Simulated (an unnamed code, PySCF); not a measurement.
System: C4H13NSi, net charge 0, singlet state. SMILES: CCN([SiH3])CC
Structure (B3LYP-D3(BJ)/def2-TZVP (unnamed code) minimum search):
```xyz
19

C      2.3995    -0.6161     0.0017
C      1.1496    -0.7310    -0.8718
N     -0.0668    -0.1758    -0.2837
Si    -0.4356     1.4978    -0.4945
C     -0.5965    -0.9542     0.8325
C     -2.0416    -0.6197     1.1736
H      3.2623    -1.0552    -0.5045
H      2.6274     0.4304     0.2154
H      2.2729    -1.1344     0.9534
H      0.9653    -1.7867    -1.1047
H      1.3310    -0.2309    -1.8249
H      0.3495     1.9542    -1.6639
H     -0.0800     2.3532     0.6742
H     -1.8781     1.7205    -0.7497
H      0.0180    -0.8335     1.7362
H     -0.5336    -2.0137     0.5585
H     -2.1512     0.4092     1.5238
H     -2.6897    -0.7526     0.3064
H     -2.3935    -1.2731     1.9734
```


Quantity: enthalpy of formation at 298 K (from the atomisation energy, B3LYP-D3(BJ)/def2-TZVP harmonic zero-point and thermal terms from PySCF, and the atoms' enthalpies of formation in the G2/97 table, which holds older values for B and Si; no spin-orbit terms, and no core term in the frozen-core levels), in kcal/mol. Cores are frozen in the correlated levels unless marked. Open shells are spin-unrestricted. No spin-orbit coupling. Non-relativistic unless marked X2C. The coupled-cluster limit lacks core correlation, which all-electron functionals hold. CBS marks a two-point X^-3 extrapolation of the correlation energy; Hartree-Fock from the larger set. The bracket is a focal-point correction in the basis named.

```tsv
level	program	enthalpy of formation at 298 K (kcal/mol)
HF/cc-pV(T+d)Z	unnamed code	410.0
PBE0/def2-TZVP	unnamed code	-11.1
B2GP-PLYP-D3(BJ)/def2-TZVPD	unnamed code + dftd3	3.1
SCS-MP2/cc-pV(D+d)Z	unnamed code	97.0
```

Problem. Predict the RI-MP2/CBS(aug-cc-pV(T+d)Z,aug-cc-pV(Q+d)Z)+[CCSD(T)-MP2]/aug-cc-pV(T+d)Z result (unnamed code).

Solution. -18.4 kcal/mol
